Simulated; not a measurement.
# Relaxing CdIn

These are results of DFT r2SCAN, scalar-relativistic, plane waves, PAW, not measurements. Cutoff 500 eV, Γ-centred k mesh, Gaussian smearing, no spin polarisation in the final step.

This is the end of a relaxation of cell and atoms.

```
Cd In
1.0
     0.00000    2.99700    2.99700
     2.99700    0.00000    2.99700
     2.99700    2.99700    0.00000
Cd In
1 1
Cartesian
  0.0000 0.0000 0.0000
  2.9970 2.9970 2.9970
```

The zero of energy is the elements' standard structures at the same level; no fitted shifts are applied.

Problem. What space group does it have?

Solution. Fm-3m (No. 225). Conventional cell: a = 5.994 Å. Cd has 6 In at 3.00 Å; around In lie 6 Cd at 3.00 Å.

Problem. How far does it lie from the elements in energy?

Solution. 0.12 eV/atom.

Problem. Is it a metal?

Solution. Yes, bands cross the Fermi level on the 16×16×16 mesh.

The final run used a 16×16×16 mesh on its 2-atom cell and 0.10 eV smearing. The k mesh leaves about 4 meV/atom of noise in metals. The cell came from a trial start, so CdIn may not exist in this structure.

Cost: 3 runs of about 2.5 core-minutes in all, on Arm Neoverse V1 (shared hosts).